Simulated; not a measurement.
in.yaml

```yaml
crystal:
  periodic: [false, false, false]
  atoms:
    - {symbol: N, position_ang: [0.000000, 0.000000, 0.316567]}
    - {symbol: Mg, position_ang: [0.000000, 0.000000, -1.565133]}
    - {symbol: H, position_ang: [0.000000, 0.000000, 1.248567]}
basis:
  gaussian: {orbitals: STO-3G, fitting: {mean_field: def2-universal-jkfit}}
magnetization: {spin_polarized: false, initial_magnetization: 2}
correlation: {method: fci, electrons: outside_noble_gas}
```

```sh
$ dft run in.yaml --threads 1 --pin off --events-out ev --progress --plain --max-ram 2393MiB
```

The program prints:

```
207 factors; integrals over basis functions are off by at most 6.5e-3 eV
mean field evaluation 1: about -6836.4915 eV, gradient 1.6e1 eV
mean field evaluation 2: about -6837.7554 eV, gradient 3.3e0 eV
mean field evaluation 4: about -6837.8919 eV, gradient 1.8e-1 eV
mean field evaluation 8: about -6837.8922 eV, gradient 5.4e-2 eV
mean field -6837.89222666 eV, -251.2879044398 hartree, gradient 3.0e-6 eV, S^2 2.000000; 2 other end points of the search recorded, 0 dependent functions left out
mean field evaluation 16: about -6837.9651 eV, gradient 2.4e-1 eV
6 core orbitals not correlated: weight in the atoms' cores, before any rotation towards them, 1.000 or more for the frozen orbitals, at most 0.000 for the correlated occupied ones
reference -6837.89222666 eV, -251.2879044398 hartree; 5, 3 occupied and 4, 6 virtual orbitals, 207 factors
state -6838.92076581 eV, -251.3257025565 hartree
Total energy: -6838.92076581 eV, -251.3257025565 hartree
```

Ran on 1 thread of Arm Neoverse V1, shared host: 0.48 s wall, 0.08 GiB peak host memory.
